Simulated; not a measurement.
in.yaml

```yaml
crystal:
  periodic: [false, false, false]
  atoms:
    - {symbol: Be, position_ang: [0.000000, 0.000000, 0.000000]}
    - {symbol: H, position_ang: [1.425412, 0.014294, 0.000000]}
    - {symbol: H, position_ang: [-0.725085, 1.227292, -0.003200]}
    - {symbol: H, position_ang: [-0.700327, -1.241586, 0.003200]}
basis:
  gaussian: {orbitals: def2-SVP}
total_charge: -1
magnetization: {spin_polarized: true, initial_magnetization: 2}
hamiltonian: {xc: {name: B3LYP}}
correlation: {method: ccsdt, electrons: outside_noble_gas}
scf: {lower_state_search: full}
```

```sh
$ dft run in.yaml --threads 1 --pin off --events-out ev --progress --plain --max-ram 2393MiB
```

Log:

```
460 factors; integrals over basis functions are off by at most 1.9e-7 eV
mean field evaluation 1: about -444.9069 eV, gradient 5.0e0 eV
mean field evaluation 2: about -444.9069 eV, gradient 5.0e0 eV
mean field evaluation 4: about -445.2017 eV, gradient 6.1e-1 eV
mean field evaluation 8: about -445.2059 eV, gradient 4.2e-2 eV
mean field evaluation 16: about -445.2059 eV, gradient 3.6e-5 eV
mean field evaluation 32: about -445.1762 eV, gradient 1.0e0 eV
mean field evaluation 64: about -445.2079 eV, gradient 1.4e-1 eV
mean field evaluation 96: about -445.2059 eV, gradient 2.7e-3 eV
mean field -445.20591088 eV, -16.3610154535 hartree, gradient 4.4e-6 eV, S^2 2.005799; 9 other end points of the search recorded, 0 dependent functions left out
1 core orbitals not correlated: weight in the atoms' cores, before any rotation towards them, 1.000 or more for the frozen orbitals, at most 0.000 for the correlated occupied ones
reference -439.22528499 eV, -16.1412315058 hartree; 4, 2 occupied and 19, 21 virtual orbitals, 460 factors
second order -1.81067838 eV of doubles, -0.12279704 eV of singles
cycle   1  -2.32667836 eV  change   -3.9e-1 eV  update   6.4e-2
cycle   2  -2.57844695 eV  change   -2.5e-1 eV  update   3.2e-2
cycle   3  -2.58896367 eV  change   -1.1e-2 eV  update   9.6e-3
cycle   4  -2.59797006 eV  change   -9.0e-3 eV  update   4.5e-3
cycle   5  -2.59696801 eV  change    1.0e-3 eV  update   1.2e-3
cycle   6  -2.59666591 eV  change    3.0e-4 eV  update   4.4e-4
cycle   7  -2.59695475 eV  change   -2.9e-4 eV  update   1.6e-4
cycle   8  -2.59693689 eV  change    1.8e-5 eV  update   6.5e-5
cycle   9  -2.59689083 eV  change    4.6e-5 eV  update   2.9e-5
cycle  10  -2.59689849 eV  change   -7.7e-6 eV  update   1.5e-5
cycle  11  -2.59689815 eV  change    3.4e-7 eV  update   8.1e-6
cycle  12  -2.59689688 eV  change    1.3e-6 eV  update   4.1e-6
cycle  13  -2.59689307 eV  change    3.8e-6 eV  update   1.6e-6
cycle  14  -2.59689363 eV  change   -5.6e-7 eV  update   6.9e-7
cycle  15  -2.59689391 eV  change   -2.8e-7 eV  update   2.6e-7
Total energy: -441.82217890 eV, -16.2366655968 hartree
```

Ran on 1 thread of Arm Neoverse V2, shared host: 2.7 s wall, 0.15 GiB peak host memory.
